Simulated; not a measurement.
**A reaction path, image by image**

C$_{2}$H$_{3}$Cl$_{2}$F, singlet, from C₂H₃Cl₂F (FC(Cl)CCl) to a complex of C₂H₂Cl₂ (ClC=CCl) + HF; PBE0-D4/def2-SVP. Settings:

```yaml
hamiltonian: {xc: pbe0, dispersion: d4}
neb:
  images: 5
  climbing: true
  max_iterations: 40
  initial_path: idpp
```

First end:

```csv
atom,x (Å),y (Å),z (Å)
F1,0.6492,-0.9090,-1.3424
C2,0.5162,0.1600,-0.5194
Cl3,-0.1440,1.5244,-1.4330
H4,1.5125,0.4639,-0.1877
C5,-0.3275,-0.1923,0.6793
Cl6,-1.9682,-0.6894,0.2585
H7,-0.3873,0.6672,1.3454
H8,0.1490,-1.0247,1.1992
```

Second end:

```tsv
atom	x (Å)	y (Å)	z (Å)
F1	1.3037	-2.0511	-0.4235
C2	0.1433	0.8793	-0.2349
Cl3	-0.4417	1.3638	-1.7581
H4	1.1727	1.1487	-0.0334
C5	-0.5714	0.2351	0.6832
Cl6	-2.2009	-0.2220	0.5015
H7	-0.1273	-0.0234	1.6365
H8	0.7215	-1.3304	-0.3714
```

The ends were relaxed with PBE0-D4 in triple zeta, so they are not quite minima here (largest force components 0.34 and 0.36 eV/Å).

Energies along the converged band: It took 14 iterations. Path lengths are measured after rigid turns and shifts between images are taken out.
```
       image  path length (Å)  energy (eV)
           0             0.00        0.000
           1             0.58        0.062
           2             1.16        0.193
           3             1.74        0.761
4 (climbing)             2.32        2.942
           5             3.06        1.021
           6             3.81        0.903
```
The barrier is narrow on this path: one image carries it, so the band shows its height but not its shape.
Energies count from the first end.

The images between the ends:
Image 1:
```xyz
8
angstrom
F 0.8876 -0.9511 -1.1862
C 0.5320 0.1658 -0.5133
Cl -0.2247 1.3117 -1.6330
H 1.4461 0.6583 -0.1435
C -0.3485 -0.1928 0.6694
Cl -2.0590 -0.4430 0.2893
H -0.2779 0.5859 1.4397
H 0.0444 -1.1348 1.0776
```

Image 2:
```xyz
8
angstrom
F 1.1153 -0.9215 -1.0029
C 0.5482 0.1995 -0.4929
Cl -0.2312 1.1033 -1.7966
H 1.3557 0.8444 -0.1124
C -0.3805 -0.2058 0.6547
Cl -2.1172 -0.2183 0.3207
H -0.2126 0.4305 1.5328
H -0.0777 -1.2322 0.8965
```

Image 3:
```xyz
8
angstrom
F 1.1809 -0.9478 -0.7247
C 0.5205 0.2855 -0.4460
Cl -0.1948 0.9131 -1.9082
H 1.3225 0.9520 -0.1096
C -0.4323 -0.1562 0.6485
Cl -2.1693 -0.1355 0.3626
H -0.2140 0.2619 1.6411
H -0.0137 -1.1729 0.5362
```

Image 4:
```xyz
8
angstrom
F 1.1649 -1.1925 -0.6097
C 0.3545 0.4906 -0.3624
Cl -0.2344 0.9219 -1.8871
H 1.3228 0.9278 -0.1100
C -0.4750 -0.0504 0.6532
Cl -2.1903 -0.2088 0.3944
H -0.2036 0.2074 1.6820
H 0.2609 -1.0961 0.2394
```

Image 5:
```xyz
8
angstrom
F 1.2514 -1.5796 -0.5910
C 0.2015 0.7432 -0.2733
Cl -0.3287 1.0071 -1.8687
H 1.2502 0.9875 -0.0886
C -0.5600 0.2228 0.6988
Cl -2.1948 -0.2449 0.4876
H -0.1651 0.1154 1.7119
H 0.5454 -1.2516 -0.0768
```

The band counts as converged below 0.05 eV/Å. Hardware: 4 CPU threads of an AMD EPYC 9R45, shared host. Wall time about 44 s.
